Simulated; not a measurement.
System: HF, charge 0, singlet. HF (SMILES F).
B3LYP-D3(BJ)/def2-TZVP minimum from the program:
```
F
H 1 0.9245
```

Total energies in hartree. Radicals and triplets start from unrestricted determinants; spin-orbit coupling is neglected. Cores are frozen in correlated methods. No relativity. For partners of very few electrons the exact lower level stands in for a higher one.

| species | HF/cc-pVTZ | CCSD(T)/cc-pVTZ | HF/cc-pVQZ | CCSD(T)/cc-pVQZ | CCSD(T)/cc-pV5Z | CCSDT(Q)/cc-pV5Z |
|---|---|---|---|---|---|---|
| 1: HF (fluorane, SMILES F) | -100.05760 | -100.33830 | -100.06726 | -100.37310 | -100.38511 | -100.38535 |
| 2: F (doublet) | -99.40552 | -99.62036 | -99.41377 | -99.65026 | -99.66063 | -99.66090 |
| 3: H (doublet) | -0.49981 | -0.49981 | -0.49995 | -0.49995 | -0.49999 | -0.49999 |

Task: Work out the enthalpy of formation at 298 K (by atomisation, with harmonic B3LYP-D3(BJ) thermal terms and the atoms' measured values of the G2/97 table; no spin-orbit terms) in kJ/mol: take Hartree-Fock from cc-pVQZ, extrapolate the CCSD(T) correlation energy as X^-3 (X = 3, 4), and add CCSDT(Q) - CCSD(T) in cc-pV5Z. The further terms named in the bracket sum to +0.12102 hartree. 1 hartree = 2625.5 kJ/mol.

Result: 
Species 1: correlation (64·(-0.30584) - 27·(-0.28070))/37 = -0.32419; step -0.00024; E1 = -100.06726 + (-0.32419) + (-0.00024) = -100.39169
Species 2: correlation (64·(-0.23649) - 27·(-0.21484))/37 = -0.25229; step -0.00027; E2 = -99.41377 + (-0.25229) + (-0.00027) = -99.66633
Species 3: correlation (64·(0.00000) - 27·(0.00000))/37 = 0.00000; step +0.00000; E3 = -0.49995 + (0.00000) + (+0.00000) = -0.49995
+1·E1 -1·E2 -1·E3 +0.12102 = -0.10439 hartree = -274.1 kJ/mol. Measured: -65.2 kcal/mol, -272.7 kJ/mol (Active Thermochemical Tables 1.112 (ions: stationary electron), as tabulated in the package chemicals); atomic spin-orbit terms, which the calculations lack, would raise the computed values. The composite differs from it by -1.4 kJ/mol; core, relativistic and spin-orbit terms are not in it.
